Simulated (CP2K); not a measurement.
**PH2 (SMILES [PH2]) at U-revPBE-D3(BJ)/TZV2P-MOLOPT-PBE-GTH (core potential)**

What is the energy change on altering one bond length of PH2 at U-revPBE-D3(BJ)/TZV2P-MOLOPT-PBE-GTH (core potential)? 

The results are computed with CP2K 2026.2.

1 further run of the same task is left out (set aside as unsound or not needed).

## 1. Starting point

PH2 has 3 atoms, charge 0, and is taken as a doublet. SMILES: `[PH2]`. The shape is that of a PBE0-D4/def2-TZVP optimisation.

Bond lengths: P1–H2 1.424 Å, P1–H3 1.424 Å. Angles: H2–P1–H3 91.5°.

## 2. A single-point energy at U-revPBE-D3(BJ)/TZV2P-MOLOPT-PBE-GTH (core potential)

Contents of calc.inp:

```
&GLOBAL
  PROJECT calc
  RUN_TYPE ENERGY
  PRINT_LEVEL MEDIUM
&END GLOBAL

&FORCE_EVAL
  METHOD Quickstep
  &DFT
    BASIS_SET_FILE_NAME BASIS_MOLOPT_UZH
    POTENTIAL_FILE_NAME POTENTIAL_UZH
    MULTIPLICITY 2
    LSD T
    &QS
      METHOD GPW
      EPS_DEFAULT 1.0E-10
    &END QS
    &MGRID
      CUTOFF 400
      REL_CUTOFF 50
      NGRIDS 4
    &END MGRID
    &POISSON
      PERIODIC NONE
      POISSON_SOLVER MULTIPOLE
    &END POISSON
    &SCF
      SCF_GUESS ATOMIC
      EPS_SCF 1.0E-06
      MAX_SCF 40
      &OT
        MINIMIZER CG
        PRECONDITIONER FULL_ALL
      &END OT
      &OUTER_SCF
        EPS_SCF 1.0E-06
        MAX_SCF 8
      &END OUTER_SCF
    &END SCF
    &XC
      &XC_FUNCTIONAL
        &PBE
          PARAMETRIZATION REVPBE
        &END PBE
      &END XC_FUNCTIONAL
      &VDW_POTENTIAL
        POTENTIAL_TYPE PAIR_POTENTIAL
        &PAIR_POTENTIAL
          TYPE DFTD3(BJ)
          PARAMETER_FILE_NAME dftd3.dat
          REFERENCE_FUNCTIONAL revPBE
          R_CUTOFF 15
        &END PAIR_POTENTIAL
      &END VDW_POTENTIAL
    &END XC
    &PRINT
      &MOMENTS
        PERIODIC F
        REFERENCE COM
        MAX_MOMENT 1
      &END MOMENTS
      &MO_CUBES
        NLUMO 3
        NHOMO -1
        WRITE_CUBE F
      &END MO_CUBES
      &HIRSHFELD OFF
      &END HIRSHFELD
    &END PRINT
  &END DFT
  &SUBSYS
    &CELL
      ABC 8.2 8.8 7.7
      PERIODIC NONE
    &END CELL
    &COORD
      SCALED T
      P    0.57110366   0.44726648   0.54501169
      H    0.52097073   0.60190966   0.53443247
      H    0.42889634   0.39809034   0.45498831
    &END COORD
    &KIND P
      BASIS_SET TZV2P-MOLOPT-PBE-GTH-q5
      POTENTIAL GTH-PBE-q5
    &END KIND
    &KIND H
      BASIS_SET TZV2P-MOLOPT-PBE-GTH-q1
      POTENTIAL GTH-PBE-q1
    &END KIND
  &END SUBSYS
&END FORCE_EVAL
```

Run with:

```bash
$ OMP_NUM_THREADS=1 cp2k.psmp -i calc.inp -o calc.out
```

Output:

```text
CP2K| version string:                                       CP2K version 2026.2
[...]
 GLOBAL| Method name                                                        CP2K
[...]
 GLOBAL| Run type                                                         ENERGY
[...]
 DFT| Spin unrestricted (spin-polarized) Kohn-Sham calculation               UKS
 DFT| Multiplicity                                                             2
[...]
 DFT| Charge                                                                   0
[...]
 FUNCTIONAL| PBE:
[...]
 QS| Method:                                                                 GPW
[...]
 QS| Density cutoff [a.u.]:                                                200.0
[...]
 QS| Relative density cutoff [a.u.]:                                        25.0
[...]
                             - Atoms:                                          3
[...]
                             - Spherical basis functions:                     57
[...]
 Number of electrons:                                                          4
[...]
     1 OT CG       0.15E+00    0.9     0.05905932        -7.5292426592 -7.53E+00
[...]
    13 OT CG       0.35E+00    1.0     0.00000038        -7.7327900022 -1.08E-10
  *** SCF run converged in    13 steps ***
[...]
  Overlap energy of the core charge distribution:               0.00000005317287
  Self energy of the core charge distribution:                -19.20863511909886
  Core Hamiltonian energy:                                      4.47668559675140
  Hartree energy:                                               9.34470015243608
  Exchange-correlation energy:                                 -2.34312537482686
  Dispersion energy:                                           -0.00241531063467
  Total energy:                                                -7.73279000220004
[...]
                     Mulliken Population Analysis
 #  Atom  Element  Kind  Atomic population (alpha,beta) Net charge  Spin moment
       1     P        1         3.000211     1.992145     0.007644     1.008067
       2     H        2         0.500138     0.504162    -0.004300    -0.004025
       3     H        2         0.499651     0.503693    -0.003344    -0.004042
 # Total charge and spin        4.000000     3.000000    -0.000000     1.000000
[...]
  Dipole moment [Debye]
    X= -0.4946729E+00 Y=  0.2837539E+00 Z= -0.2451187E+00  Total=      0.6207259
[...]
 HOMO - LUMO gap [eV] :    3.266850
 ENERGY| Total FORCE_EVAL ( QS ) energy [hartree]             -7.732790002200042
[...]
```

Run time: 23 s. Hardware: 1 thread of Arm Neoverse V1, shared host; peak memory 0.62 GiB.

## 3. The distorted shape, same level

Contents of gas.inp:

```
&GLOBAL
 PROJECT gas
 RUN_TYPE ENERGY
 PRINT_LEVEL MEDIUM
&END GLOBAL

&FORCE_EVAL
 METHOD Quickstep
 &DFT
  BASIS_SET_FILE_NAME BASIS_MOLOPT_UZH
  POTENTIAL_FILE_NAME POTENTIAL_UZH
  CHARGE 0
  MULTIPLICITY 2
  UKS T
  &QS
   METHOD GPW
   EPS_DEFAULT 1.0E-10
  &END QS
  &MGRID
   CUTOFF 400
   REL_CUTOFF 50
   NGRIDS 4
  &END MGRID
  &POISSON
   PERIODIC NONE
   POISSON_SOLVER MULTIPOLE
  &END POISSON
  &SCF
   SCF_GUESS ATOMIC
   EPS_SCF 1.0E-06
   MAX_SCF 30
   &OT ON
    MINIMIZER DIIS
    PRECONDITIONER FULL_SINGLE_INVERSE
   &END OT
   &OUTER_SCF
    EPS_SCF 1.0E-06
    MAX_SCF 5
   &END OUTER_SCF
  &END SCF
  &XC
   &XC_FUNCTIONAL
    &PBE
     PARAMETRIZATION REVPBE
    &END PBE
   &END XC_FUNCTIONAL
   &VDW_POTENTIAL
    POTENTIAL_TYPE PAIR_POTENTIAL
    &PAIR_POTENTIAL
     TYPE DFTD3(BJ)
     PARAMETER_FILE_NAME dftd3.dat
     REFERENCE_FUNCTIONAL revPBE
     R_CUTOFF 15
    &END PAIR_POTENTIAL
   &END VDW_POTENTIAL
  &END XC
  &PRINT
   &MOMENTS
    PERIODIC F
    REFERENCE COM
    MAX_MOMENT 1
   &END MOMENTS
   &MO_CUBES
    NLUMO 1
    NHOMO -1
    WRITE_CUBE F
   &END MO_CUBES
   &HIRSHFELD OFF
   &END HIRSHFELD
  &END PRINT
 &END DFT
 &SUBSYS
  &CELL
   ABC [angstrom] 8.2 10.4 7.7
   PERIODIC NONE
  &END CELL
  &COORD
   SCALED T
   P    0.57110366   0.37687010   0.54501169
   H    0.46081268   0.66474048   0.52173766
   H    0.42889634   0.33525952   0.45498831
  &END COORD
  &KIND P
   BASIS_SET TZV2P-MOLOPT-PBE-GTH-q5
   POTENTIAL GTH-PBE-q5
  &END KIND
  &KIND H
   BASIS_SET TZV2P-MOLOPT-PBE-GTH-q1
   POTENTIAL GTH-PBE-q1
  &END KIND
 &END SUBSYS
&END FORCE_EVAL
```

Run with:

```bash
$ OMP_NUM_THREADS=1 cp2k.psmp -i gas.inp > gas.out 2>&1
```

Output:

```text
CP2K| version string:                                       CP2K version 2026.2
[...]
 GLOBAL| Method name                                                        CP2K
[...]
 GLOBAL| Run type                                                         ENERGY
[...]
 GENERATE| WARNING:: No connections detected for Hydrogen - Atom Nr:         2 !
 GENERATE|  Preliminary Number of Bonds generated:                             0
 GENERATE|  Achieved consistency in connectivity generation.
[...]
 DFT| Spin unrestricted (spin-polarized) Kohn-Sham calculation               UKS
 DFT| Multiplicity                                                             2
[...]
 DFT| Charge                                                                   0
[...]
 FUNCTIONAL| PBE:
[...]
 QS| Method:                                                                 GPW
[...]
 QS| Density cutoff [a.u.]:                                                200.0
[...]
 QS| Relative density cutoff [a.u.]:                                        25.0
[...]
                             - Atoms:                                          3
[...]
                             - Spherical basis functions:                     57
[...]
 Number of electrons:                                                          4
[...]
     1 OT DIIS     0.80E-01    1.0     0.08765944        -7.2997945269 -7.30E+00
[...]
    24 OT DIIS     0.80E-01    1.2     0.00000080        -7.6104838466 -9.53E-11
  *** SCF run converged in    24 steps ***
[...]
  Overlap energy of the core charge distribution:               0.00000002658758
  Self energy of the core charge distribution:                -19.20863511909886
  Core Hamiltonian energy:                                      4.37764519510420
  Hartree energy:                                               9.49399722533624
  Exchange-correlation energy:                                 -2.27131782164271
  Dispersion energy:                                           -0.00217335284187
  Total energy:                                                -7.61048384655542
[...]
                     Mulliken Population Analysis
 #  Atom  Element  Kind  Atomic population (alpha,beta) Net charge  Spin moment
       1     P        1         3.461904     1.526300     0.011796     1.935603
       2     H        2         0.026444     0.969109     0.004447    -0.942666
       3     H        2         0.511652     0.504590    -0.016243     0.007062
 # Total charge and spin        4.000000     3.000000     0.000000     1.000000
[...]
  Dipole moment [Debye]
    X= -0.3908285E+00 Y= -0.1709249E+00 Z= -0.2372300E+00  Total=      0.4880987
[...]
 HOMO - LUMO gap [eV] :    3.643769
 ENERGY| Total FORCE_EVAL ( QS ) energy [hartree]             -7.610483846555418
[...]
```

Wall time 65 s (1 thread of Arm Neoverse V1, shared host); peak memory 0.69 GiB.

## 4. Summary of results

At U-revPBE-D3(BJ)/TZV2P-MOLOPT-PBE-GTH (core potential):

| quantity | value |
| --- | --- |
| first shape: total energy | -7.73279 Eh |
| first shape: dipole moment | 0.62 D |
| first shape: HOMO energy (highest over α and β) | -5.99 eV |
| first shape: LUMO energy (lowest over α and β) | -3.91 eV |
| first shape: dispersion energy | -6.34 kJ/mol |
| first shape: ⟨S²⟩ | 0.757 |
| distorted shape: total energy | -7.61048 Eh |
| distorted shape: dipole moment | 0.49 D |
| distorted shape: HOMO energy (highest over α and β) | -6.14 eV |
| distorted shape: LUMO energy (lowest over α and β) | -3.78 eV |
| distorted shape: dispersion energy | -5.71 kJ/mol |
| distorted shape: ⟨S²⟩ | 1.652 |
| energy change with the P1–H2 bond stretched from 1.424 to 3.133 Å | 3.328 eV |

With the P1–H2 bond stretched from 1.424 to 3.133 Å the energy rises by 3.33 eV (321 kJ/mol). The first shape isn't relaxed at this level, so the change isn't measured from a minimum. ⟨S²⟩ (distorted shape) is 1.65 where a pure doublet has 0.75: the reference is spin-contaminated.
